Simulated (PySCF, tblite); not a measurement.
Complex of bromine monofluoride and carbonyl sulfide

A gas-phase complex of bromine monofluoride and carbonyl sulfide; neutral, singlet. The structure comes from a short search (6 tight-binding starts) and was relaxed by PBE0-D3(BJ)/def2-SVPD; another way of binding may lie lower. Frequencies by PBE0-D3(BJ)/def2-SVPD show no clear imaginary mode.

| part | name | SMILES | atoms | charge | multiplicity |
| --- | --- | --- | --- | --- | --- |
| 1 | bromine monofluoride | FBr | 1–2 | 0 | 1 |
| 2 | carbonyl sulfide | O=C=S | 3–5 | 0 | 1 |

```csv
atom,part,x (Å),y (Å),z (Å)
Br1,1,0.723,0.180,-0.068
F2,1,-1.064,-0.052,0.034
O3,2,4.048,-1.853,0.770
C4,2,3.830,-0.809,0.338
S5,2,3.546,0.625,-0.257
```

Contacts between parts, classed by geometry: Br1···S5 2.864 Å (short halogen bond, 178°).

Interaction energies are complex less parts, with the parts frozen as they stand in it; counterpoise-corrected, in kcal/mol (PySCF).

(1) Give the interaction energy at each level run.

(2) What holds them together? Decompose the wB97M-D3(BJ)/def2-TZVPD energy: frozen parts, their antisymmetrised product, then relaxation.

The parts were also relaxed and run alone, at the levels used for the complex: shieldings by PBE0/pcSseg-2.

Values alone: F2–Br1 bond (Å): 1.776; shielding of Br1 (ppm): -1240.8; shielding of S5 (ppm): 771.1; shielding of F2 (ppm): 807.7.

(3) How do these values change when the complex forms?

(4) What are the binding energy from relaxed parts (wB97M-D3(BJ)/def2-TZVPD), and ΔH and ΔG of association at 298.15 K and 1 atm?

Results:

(1) 
```tsv
level	interaction	superposition error removed
wB97M-D3(BJ)/def2-TZVPD	-3.18	-0.16
PBE0-D3(BJ)/def2-TZVPD	-5.98	-0.17
RI-MP2/aug-cc-pVTZ	-4.49	-1.33
```

(2) electrostatic -11.4, Pauli repulsion +21.2, orbital relaxation -11.9, dispersion correction -1.3 kcal/mol, which sum to the value before the counterpoise correction; the Pauli term holds the exchange-correlation of the frozen density too. Of the attraction, 48 % is orbital relaxation, 46 % is electrostatic, 5 % is dispersion correction.

(3) 
```
              property    alone  in the complex   change
       F2–Br1 bond (Å)    1.776           1.805   +0.029
shielding of Br1 (ppm)  -1240.8          -193.9  +1046.9
 shielding of S5 (ppm)    771.1           748.1    -23.0
 shielding of F2 (ppm)    807.7           565.1   -242.6
```

(4) -2.54 kcal/mol, -2.05 with zero-point energy; ΔH -2.0 and ΔG +5.9 kcal/mol, from harmonic vibrations by PBE0-D3(BJ)/def2-SVPD with low modes damped.

Shieldings and excitations lack spin-orbit coupling, which matters at and next to atoms heavier than Zn.

The 5 runs behind this took 3.2 min in all, one thread each of AMD EPYC 9R45 96-Core on a shared host, launched as `OMP_NUM_THREADS=1 python cluster_run.py task.json out`.
